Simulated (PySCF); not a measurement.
## Dipole moment and polarisability of `C=CCPCC`

C₅H₁₁P.
Cartesian coordinates in Å at the GFN2-xTB level; atoms count from 1:
```xyz
17
C5H11P angstrom
C      3.147   -0.211   -0.906
C      2.408   -0.234    0.189
C      1.006   -0.732    0.237
P     -0.175    0.703    0.491
C     -1.748   -0.178    0.012
C     -2.900    0.805   -0.148
H      4.153    0.173   -0.909
H      2.775   -0.584   -1.848
H      2.799    0.149    1.122
H      0.869   -1.404    1.090
H      0.747   -1.264   -0.683
H      0.047    1.265   -0.777
H     -1.977   -0.894    0.808
H     -1.593   -0.740   -0.914
H     -3.064    1.354    0.776
H     -2.683    1.524   -0.936
H     -3.818    0.279   -0.405
```

Level: CAM-B3LYP/def2-SVPD (PySCF), static field, nuclei fixed, core orbitals frozen in the response. The polarisability tensor in these axes (au):

```
x   112.99  -3.96  -7.43
y    -3.96  75.65   1.32
z    -7.43   1.32  79.22
```

**Question.** What are the eigenvalues, a third of the trace, and Δα (Δα² = ½Σ(αi − αj)² over the three pairs)?

**Answer.** Principal values 75.13, 77.75 and 114.99 au; mean 89.29 au = 13.23 Å³ = 14.72 × 10⁻⁴⁰ C²·m²/J; Δα = 38.62 au (43 % of the mean).

**Question.** What is the dipole moment, and where does it point?

**Answer.** (-0.59, -0.97, -0.57) D, 1.27 D in size, pointing from the negative to the positive side. Measured along this direction, the outermost atoms are H9 at the negative end and H17 and H14 at the positive end.

**Question.** What molar refraction does this α imply?

**Answer.** Lorentz–Lorenz: R = (4π/3)N_A α = 2.5225 cm³/(mol·Å³) × 13.23 Å³ = 33.4 cm³/mol, in the limit of long wavelengths.

**Question.** Rayleigh depolarisation ratio (linearly polarised light, static tensor)?

**Answer.** ρ = 3Δα²/(45ᾱ² + 4Δα²) = 4475.1/(358757 + 5966.8) = 0.0123.

**Question.** Find the Langevin capture rate constant for O2+ (31.990 u) meeting this molecule (102.060 u), k = 2.342 × 10⁻⁹ cm³/s × √(α in Å³ / reduced mass in u).

**Answer.** The reduced mass is 24.36 u, so k = 1.73 × 10⁻⁹ cm³/s. The formula leaves out the permanent dipole, which adds to the capture rate.

**Question.** What would n − 1 = 2πNα be for an ideal gas of these molecules at 350 K and 1 atm, electronic part alone?

**Answer.** N = p/kT = 2.0968 × 10¹⁹ cm⁻³, so n − 1 = 2π × N × 13.23 × 10⁻²⁴ cm³ = 1743 × 10⁻⁶ at long wavelengths.

**Question.** How large is μ²/3kT at 250 K beside α?

**Answer.** In Gaussian units μ²/3kT = 15.63 Å³ against 13.23 Å³, a ratio of 1.18; the Debye molar polarisation (4π/3)N_A(α + μ²/3kT) is 72.8 cm³/mol, leaving out the vibrational part.

Isolated species at its GFN2-xTB geometry (one conformer only).

The run behind these numbers computed excited states as well. The run took about 70 s of CPU time (one thread, shared machine).
